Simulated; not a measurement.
Input file:

```yaml
crystal:
  periodic: [false, false, false]
  atoms:
    - {symbol: C, position_ang: [0.097117, -1.093906, 0.605854]}
    - {symbol: Si, position_ang: [-0.067757, 0.268073, 1.695904]}
    - {symbol: Ge, position_ang: [0.008863, 0.076272, -0.800348]}
    - {symbol: H, position_ang: [0.091972, 0.068656, 3.204775]}
basis:
  gaussian: {orbitals: def2-SVPD}
magnetization: {spin_polarized: false, initial_magnetization: 1}
correlation: {active_space: {ras: {orbitals: [6, 1, 63], electrons: 13, max_holes: 2, max_particles: 2}, fixed_orbitals: true}}
scf: {lower_state_search: off}
```

```sh
$ dft run in.yaml --threads 1 --pin off --events-out ev --progress --plain --max-ram 2393MiB
```

Output:

```
these checks for a lower state are left out or cut short: stability, starts, cluster_reference, orbital_swaps, neighbouring_geometries, increment
878 factors; integrals over basis functions are off by at most 1.0e-3 eV
mean field evaluation 1: about -65364.1201 eV, gradient 3.0e1 eV
mean field evaluation 2: about -65364.1324 eV, gradient 3.0e1 eV
mean field evaluation 4: about -65367.2488 eV, gradient 3.8e0 eV
mean field evaluation 8: about -65367.3339 eV, gradient 4.1e-1 eV
mean field evaluation 16: about -65367.3899 eV, gradient 3.6e-1 eV
mean field -65367.39559771 eV, -2402.2074806039 hartree, gradient 9.4e-6 eV, S^2 0.750000; 0 other end points of the search recorded, 0 dependent functions left out
reference -65367.39559771 eV, -2402.2074806039 hartree; 27, 26 occupied and 63, 64 virtual orbitals, 878 factors
state -65375.10992860 eV, -2402.4909770349 hartree
Total energy: -65375.10992860 eV, -2402.4909770349 hartree
Checks for a lower state left out: stability, starts, cluster_reference, orbital_swaps, neighbouring_geometries, increment
```

Ran on 1 thread of Arm Neoverse V1, shared host: 30 s wall, 0.37 GiB peak host memory.
